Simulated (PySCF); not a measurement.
Molecule: `CCC[N+](=O)[O-]`, C3H7NO2.

Atoms are numbered as in `[CH3:1][CH2:2][CH2:3][N+:4](=[O:5])[O-:6]`. Each H is labelled by its parent atom.

Geometry PBE0-D3(BJ)/def2-SVP throughout; GIAO in PySCF 2.14, gas phase, one conformer, non-relativistic; equivalent atoms averaged; basis pcSseg-1.

(1) How do the shifts δ (against TMS, NH3, H2O at the same level) depend on the functional? (ppm; last column core-seconds on 1 thread of an AMD EPYC 7R43 64-Core, shared host)

(2) Which nucleus moves most, in ppm?

Results:

(1) 
```csv
functional,kind,C3,C2,C1,N4,O5/O6,H(C3),H(C2),H(C1),core-s
HF,Hartree–Fock,73.4,19.1,12.2,494.9,687.8,3.96,1.84,1.06,7
LDA,LDA,80.9,22.4,10.7,400.2,670.2,4.14,1.85,0.94,22
PBE,GGA,77.8,23.4,12.5,386.7,650.4,4.05,1.83,0.96,26
BLYP,GGA,79.1,24.6,13.3,396.4,660.1,4.04,1.84,0.99,25
BP86,GGA,78.1,23.5,12.7,387.3,648.2,4.06,1.82,0.98,25
OPBE,GGA,73.5,22.6,12.7,365.8,626.4,4.01,1.83,0.95,25
```

(2) N4 (nitrogen bonded to C, 2 O): from 365.8 ppm with OPBE to 494.9 ppm with HF. The smallest spread is 0.02 ppm, at H(C2). Proton shifts span only some 12 ppm, so a few tenths of a ppm matter as much there as several ppm in carbon.
